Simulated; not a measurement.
`CSCCS` → `[CH2]` (triplet) + `SCCS`  (formal loss of a carbene)

Gas-phase electronic energies from the program, PBE0-D4/def2-TZVP geometries. CCSD(T)/CBS adds triple-zeta CCSD(T) − MP2 to the extrapolated MP2 energy (def2 sets, frozen cores). This one scheme is used for every species. Functionals use def2-TZVPP. B3LYP here is the variant with VWN-RPA as its local correlation; programs differ in this. Triplets are unrestricted, without spin–orbit coupling. One conformer a species, not always the lowest.

```json
{"level": "r2SCAN-D4", "ΔE (kJ/mol)": "410.3", "difference from CCSD(T)/CBS": "-21.4"}
{"level": "B3LYP-D4", "ΔE (kJ/mol)": "425.1", "difference from CCSD(T)/CBS": "-6.6"}
{"level": "ωB97M-V", "ΔE (kJ/mol)": "433.7", "difference from CCSD(T)/CBS": "2.0"}
{"level": "B2PLYP", "ΔE (kJ/mol)": "420.9", "difference from CCSD(T)/CBS": "-10.8"}
{"level": "PBE", "ΔE (kJ/mol)": "433.1", "difference from CCSD(T)/CBS": "1.4"}
{"level": "r2SCAN", "ΔE (kJ/mol)": "408.0", "difference from CCSD(T)/CBS": "-23.7"}
{"level": "PBE0", "ΔE (kJ/mol)": "423.9", "difference from CCSD(T)/CBS": "-7.8"}
{"level": "HF/def2-TZVPP", "ΔE (kJ/mol)": "277.3", "difference from CCSD(T)/CBS": "-154.4"}
{"level": "MP2/def2-TZVPP", "ΔE (kJ/mol)": "434.4", "difference from CCSD(T)/CBS": "2.7"}
{"level": "CCSD/def2-TZVPP", "ΔE (kJ/mol)": "405.4", "difference from CCSD(T)/CBS": "-26.3"}
{"level": "CCSD(T)/def2-TZVPP", "ΔE (kJ/mol)": "418.4", "difference from CCSD(T)/CBS": "-13.3"}
{"level": "HF/def2-QZVPP", "ΔE (kJ/mol)": "277.5", "difference from CCSD(T)/CBS": "-154.2"}
{"level": "SCS-MP2/def2-QZVPP", "ΔE (kJ/mol)": "441.9", "difference from CCSD(T)/CBS": "10.2"}
{"level": "HF/CBS(def2)", "ΔE (kJ/mol)": "277.6", "difference from CCSD(T)/CBS": "-154.1"}
{"level": "MP2/CBS(def2)", "ΔE (kJ/mol)": "447.7", "difference from CCSD(T)/CBS": "16.0"}
{"level": "CCSD/CBS(def2)", "ΔE (kJ/mol)": "418.8", "difference from CCSD(T)/CBS": "-12.9"}
{"level": "CCSD(T)/CBS", "ΔE (kJ/mol)": "431.7", "difference from CCSD(T)/CBS": "0"}
```

Largest T1 diagnostic among the species: 0.011.

The D4 term adds +12.5 kJ/mol with B3LYP and +6.9 kJ/mol with PBE0; it sums over pairs of atoms, weighted by their polarisabilities, and B3LYP, whose exchange is more repulsive, gets the larger term. From PBE to PBE0 (25 % exact exchange), in def2-TZVPP and without D4, ΔE moves by −9.1 kJ/mol.

CCSD(T)/CBS has its own doubt, a few kJ/mol and more with outer-core shells, so smaller differences from it don't rank the levels.

Wall-clock times of runs on species here (3 to 13 atoms): PBE0-D4/def2-TZVPP single point (3 runs), 0.5 to 4.6 s each on 2 to 4 threads; B97M-V/def2-TZVPP single point (2 runs), 1.1 to 4.1 s each on 2 to 4 threads; wB97M-V/def2-TZVPP single point (3 runs), 1.6 to 14 s each on 2 to 4 threads; MP2/def2-QZVPP single point, 13 s on 4 threads; PBE0-D4/def2-TZVP relaxation (3 runs), 2.4 to 47 s each on 2 to 4 threads, plus one NVIDIA H100 GPU for one of the runs; PBE0-D4/def2-TZVP vibrational analysis (2 runs), 1.9 s to 1.7 min each on 2 to 4 threads. They ran on AMD EPYC 7R13 or AMD EPYC 9R45. The hosts and some GPUs were shared, so the times are rough. The program was a development build.
